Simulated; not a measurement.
A nudged elastic band was laid between two geometries of BFH2S (5 atoms, charge 0, multiplicity 1).

Level of theory: RKS B3LYP-D4/def2-SVP.

```yaml
movable_images: 7
climbing_image: yes
spring: 5.0 eV/Å²
optimiser: quadratic models (default)
start_path: through a guess of the saddle point
force_threshold: 0.05 eV/Å
iteration_limit: 60
end_points: relaxed
```

Initial state:

```xyz
5
Properties=species:S:1:pos:R:3
F -1.136 -0.897 -1.071
B -0.419 -0.339 -0.107
S 0.976 0.701 -0.585
H -0.715 -0.541 1.042
H 1.345 1.001 0.680
```

Final state:

```xyz
5
Properties=species:S:1:pos:R:3
F -0.744 -0.603 -1.108
B -0.431 -0.343 0.153
S 0.964 0.714 0.571
H -1.086 -0.819 1.044
H 1.347 0.977 -0.702
```

(1) Which bonds break or form, and what moves?

(2) What energy profile does the band end with?

(3) What is the geometry of the highest image?

(4) What are the harmonic wavenumbers there?

## Answers

(1) No bond is made or broken. The dihedral F1–B2–S3–H5 goes from -180 to 0°.

(2) The run converged. The highest image is number 4 of 0 to 8, 0.57 eV above the first end and 0.59 eV above the last; the last end lies 0.02 eV below the first. A vibrational analysis at the climbing image gives one clearly imaginary mode, 484i cm⁻¹: a first-order saddle point.

```json
{"image": "0", "path coordinate (Å)": "0.00", "energy (eV)": "0.00", "dihedral F1–B2–S3–H5 (°)": "-180"}
{"image": "1", "path coordinate (Å)": "0.32", "energy (eV)": "0.08", "dihedral F1–B2–S3–H5 (°)": "-157"}
{"image": "2", "path coordinate (Å)": "0.65", "energy (eV)": "0.28", "dihedral F1–B2–S3–H5 (°)": "-135"}
{"image": "3", "path coordinate (Å)": "0.98", "energy (eV)": "0.49", "dihedral F1–B2–S3–H5 (°)": "-113"}
{"image": "4", "path coordinate (Å)": "1.30", "energy (eV)": "0.57", "dihedral F1–B2–S3–H5 (°)": "-90"}
{"image": "5", "path coordinate (Å)": "1.62", "energy (eV)": "0.49", "dihedral F1–B2–S3–H5 (°)": "-68"}
{"image": "6", "path coordinate (Å)": "1.93", "energy (eV)": "0.28", "dihedral F1–B2–S3–H5 (°)": "-45"}
{"image": "7", "path coordinate (Å)": "2.25", "energy (eV)": "0.07", "dihedral F1–B2–S3–H5 (°)": "-22"}
{"image": "8", "path coordinate (Å)": "2.56", "energy (eV)": "-0.02", "dihedral F1–B2–S3–H5 (°)": "0"}
```

(3) 
```xyz
5
Properties=species:S:1:pos:R:3
F -0.719 -0.898 -1.145
B -0.472 -0.288 -0.004
S 0.495 1.299 -0.005
H -0.910 -0.796 0.998
H 1.656 0.609 0.114
```

(4) 484i, 376, 593, 736, 923, 1121, 1320, 2629, 2658 cm⁻¹.

Time of the run: 2.7 min on 1 CPU thread of a shared host.
